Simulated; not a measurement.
# AlBH (quartet): inputs that go wrong at distance B1–H3 = 1.604 Å

3 inputs are run for AlBH (quartet) as typed; the log has to tell whether the result can be used and what must change.

The runs use an electronic-structure code, Gaussian basis; the settings change from run to run.

21 further runs of the same task are left out: 1 for a mislabelled method, 10 that didn't finish, 10 set aside as unsound or not needed.

## (1) The geometry

The geometry derives from a PBE0/def2-TZVP stationary point (not a proven minimum). One bond is set to the value named and the two fragments are kept rigid.

3 atoms, charge 0, spin multiplicity 4.

Atoms are counted from 1 here; the program's logs count them from 0.

Bond lengths: B1–Al2 1.941 Å.

## (2) Attempt 1

in.yaml

```yaml
crystal:
  periodic: [false, false, false]
  atoms:
    - {symbol: B, position_ang: [0.000000, 0.000000, 0.112267]}
    - {symbol: Al, position_ang: [0.000000, 0.000000, -1.828533]}
    - {symbol: H, position_ang: [0.000000, 0.000000, 1.716267]}
basis:
  gaussian: {orbitals: 6-31G}
magnetization: {spin_polarized: false, initial_magnetization: 3}
hamiltonian: {xc: pbe0}
correlation: {method: sc_nevpt2, electrons: valence, active_space: {window: {electrons: 5, orbitals: 5}}}
```

The run is started by

```bash
$ dft run in.yaml --threads 1 --pin off --events-out ev --progress --plain --max-ram 2393MiB
```

The program printed:

```text
Error: invalid value for `correlation.active_space`: it starts from restricted Hartree–Fock orbitals; set hamiltonian.xc: hf without magnetization.spin_polarized
```

Wall time 0.03 s (1 thread of Arm Neoverse V1, shared host).

What is wrong: The run was refused. An active space is asked on a functional's orbitals. Fix: start from Hartree-Fock.

## (3) Attempt 2

in.yaml

```yaml
crystal:
  periodic: [false, false, false]
  atoms:
    - {symbol: B, position_ang: [0.000000, 0.000000, 0.112267]}
    - {symbol: Al, position_ang: [0.000000, 0.000000, -1.828533]}
    - {symbol: H, position_ang: [0.000000, 0.000000, 1.716267]}
basis:
  gaussian: {orbitals: 6-31G}
magnetization: {spin_polarized: false, initial_magnetization: 3}
hamiltonian: {xc: pbe}
correlation: {method: fic_mrcisd_q, electrons: valence, active_space: {window: {electrons: 5, orbitals: 5}}}
scf: {lower_state_search: off}
```

The command is unchanged.

The program printed:

```text
Error: invalid value for `correlation.active_space`: it starts from restricted Hartree–Fock orbitals; set hamiltonian.xc: hf without magnetization.spin_polarized
```

Wall time 0.03 s (1 thread of Arm Neoverse V1, shared host).

What is wrong: The run was refused. An active space is asked on a functional's orbitals. To mend it, start from Hartree-Fock.

## (4) Attempt 3

in.yaml

```yaml
crystal:
  periodic: [false, false, false]
  atoms:
    - {symbol: B, position_ang: [0.000000, 0.000000, 0.112267]}
    - {symbol: Al, position_ang: [0.000000, 0.000000, -1.828533]}
    - {symbol: H, position_ang: [0.000000, 0.000000, 1.716267]}
basis:
  gaussian: {orbitals: 6-31G, fitting: {mean_field: def2-universal-jkfit}}
magnetization: {spin_polarized: false, initial_magnetization: 3}
correlation: {method: sc_nevpt2, electrons: all}
```

The command is unchanged.

The program printed:

```text
Error: this correlation method needs an active space: name one as the reference
```

Wall time 0.03 s (1 thread of Arm Neoverse V1, shared host).

What is wrong: The run was refused. This method needs an active space and has none. Fix: add an active_space block.

## (5) Summary

```
attempt                level    ended                                                cause    time
      1    NEVPT2(5,5)/6-31G  refused  an active space is asked on a functional's orbitals  0.03 s
      2  MRCISD+Q(5,5)/6-31G  refused  an active space is asked on a functional's orbitals  0.03 s
      3    'sc_nevpt2'/6-31G  refused       this method needs an active space and has none  0.03 s
```

3 refused.
